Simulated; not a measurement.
System: cubic ReO3. Method: PBE+SOC (PAW).

Output (set-up and result lines):

```
Crystal: 4 atoms, lattice volume = 54.873 Å³
Basis set: ecut = 520 eV, 1419 PW (Γ), exchange–correlation on 60×60×60 points (8 copies of the dense FFT grid, shifted against one another)
Bands: 42, of which v1, the nominal top of the filled ones, is band 33 counted from 1 (32 counted from 0)
Symmetry: 48 space group operations + 48 with time reversal
k-points: 120 of 2744
Initial density: superposition of atomic densities (chi_scale 0.1, normalization cell, long waves kept (reshape's long-wave potential 0.01 eV rms))
Functional: x = pbe(κ = 0.804, μ = 0.2195149727645171), c = pbe(β = 0.06672455060314922)
spin=Noncollinear: Kerker preconditioning applied to the charge; magnetization (m_x, m_y, m_z) channels mix plain (no charge-response kernel on spin).
SCF 1 converged in 11 iterations: F = -12596.536914 eV  dr2 = 3.18e-11
SCF converged after 11 iterations
Free energy (F): -12596.536914 eV
Internal energy: -12596.526872 eV  (E = F + TS)
E sigma→0 (E₀):  -12596.531893 eV
Fermi energy:    7.547100 eV
--- Forces (eV/Å), atoms counted from 1 ---
  atom   1  Re     0.00000000    -0.00000000     0.00000000
  atom   2  O      0.00000000     0.00000000     0.00000000
  atom   3  O     -0.00000000    -0.00000000    -0.00000000
  atom   4  O     -0.00000000     0.00000000     0.00000000
--- Stress (GPa, compression-positive) ---
       -4.554366       0.000000       0.000000
        0.000000      -4.554366       0.000000
        0.000000       0.000000      -4.554366
  P = ⅓ Tr σ = -4.5544 GPa (-45.544 kbar)
```

Task: Write an input file that produces this run.

Result: One answer among several that fit: 
Input:
```yaml
crystal:
  lattice:
    - [3.8000258451, 0.0, 0.0]
    - [0.0, 3.8000258451, 0.0]
    - [0.0, 0.0, 3.8000258451]
  atoms:
    - { symbol: Re, position: [0.0, 0.0, 0.0] }
    - { symbol: O, position: [0.5, 0.0, 0.0] }
    - { symbol: O, position: [0.0, 0.5, 0.0] }
    - { symbol: O, position: [0.0, 0.0, 0.5] }
basis:
  ecutwfc: 520
  ecutrho_ratio: 4
  xc_grid: 2
kpoints:
  mp_grid: { grid: [14, 14, 14] }
hamiltonian:
  xc: pbe
  dispersion: none
  pseudopotentials: { kind: paw }
scf:
  occupations: { method: fermi_dirac, width: 0.05 }
  convergence: { dr2_threshold: 0.0000000004 }
output:
  forces: true
  stress: true
  eigenvalues: true
magnetization:
  noncollinear: true
  spin_orbit: true
```

The cell is one volume of an energy–volume scan, off the minimum.
